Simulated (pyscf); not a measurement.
Thermochemistry of product channels of H₃C–Al(F)–F (SMILES [CH3][Al]([F])[F]) + HCl (SMILES Cl) on the singlet surface, in eV, from CCSD(T)/def2-TZVPP + ΔMP2(QZVPP) energies (ideal gas, 1 atm, RRHO with modes under 100 cm⁻¹ raised to 100, one conformer, R ln 2 for chiral ones without a mode under 150 cm⁻¹). Optimised with ωB97X-D3(BJ)/def2-SVP in PySCF. Correlated levels are frozen-core, on RHF or UHF. ΔMP2 is the change of the MP2 total energy from the triple- to the quadruple-zeta basis. The methyl torsion of H₃C–Al(F)–Cl came out slightly imaginary (17i cm⁻¹), so free energies of its channel are not given (n/a).

```csv
products,ΔE,ΔH(298 K),ΔG(900 K),ΔG(1200 K)
H₃C–Al(F)–Cl (SMILES [CH3][Al]([F])[Cl]) + HF (SMILES F),+0.23,+0.28,n/a,n/a
CH₄ (SMILES C) + F–Al(F)–Cl (SMILES [F][Al]([F])[Cl]),(withheld),-1.44,-1.24,-1.15
```

**Question.** Complete the withheld value.

**Answer.** 
- CH₄ (SMILES C) + F–Al(F)–Cl (SMILES [F][Al]([F])[Cl]), ΔE: -1.53

These are energies of the channels, which say nothing of barriers. The CCSD(T) − MP2 part came from the unnamed code, without density fitting, on the same reference.
